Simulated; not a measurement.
Consider the hydrogenolysis of a C–C bond: `CC(=O)CC=O` + H₂ → `O=CCC=O` + CH₄.

Calculated with an electronic-structure code (gas phase, PBE0-D4/def2-TZVP geometries, no zero-point term in ΔE). CCSD(T)/CBS adds triple-zeta CCSD(T) − MP2 to the extrapolated MP2 energy (def2 sets, frozen cores). This one scheme is used for every species. Functionals use def2-TZVPP. B3LYP here is the variant with VWN-RPA as its local correlation; programs differ in this. HSE06 is defined as in plane-wave codes. Each species was taken in one conformer, which may not be the lowest.

```tsv
level	ΔE (kJ/mol)
B97M-V	-36.9
PBE0-D4	-32.3
HSE06-D4	-32.5
B2PLYP	-39.2
PBE-QIDH	-33.9
r2SCAN	-31.9
B3LYP	-43.5
MP2/def2-TZVPP	-30.8
```

(1) What does CCSD(T)/CBS give? (An estimate is asked.)

Largest T1 diagnostic among the species: 0.016.

Answers

(1) The program gave: -33.0 kJ/mol. The listed levels differ from it by -3.9, 0.7, 0.5, -6.2, -0.9, 1.1, -10.5, 2.2 kJ/mol.

The D4 term adds +8.3 kJ/mol with B3LYP and +4.7 kJ/mol with PBE0; it sums over pairs of atoms, weighted by their polarisabilities, and B3LYP, whose exchange is more repulsive, gets the larger term. Leaving LDA and LC-ωPBE aside and taking each functional with its dispersion term where it has one, the values, not all of them listed here, spread over 12.5 kJ/mol, from B2PLYP to revPBE-D4. LDA lies +12.8 kJ/mol from PBE without D4.

CCSD(T)/CBS has its own doubt, a few kJ/mol and more with outer-core shells, so smaller differences from it don't rank the levels.

Wall times of runs on species here (2 to 12 atoms): revPBE-D4/def2-TZVPP single point (4 runs), 0.1 to 3.3 s each on 2 to 4 threads; LC-wPBE/def2-TZVPP single point, 1.5 s on 4 threads; HSE06-D4/def2-TZVPP single point, 4.8 s on 2 threads; PBE0-D4/def2-TZVP vibrational analysis (4 runs), 0.15 s to 5.7 min each on 2 to 4 threads. The processor was Intel Xeon 6975P-C (where recorded). Some hosts were shared, and the program was a development build.
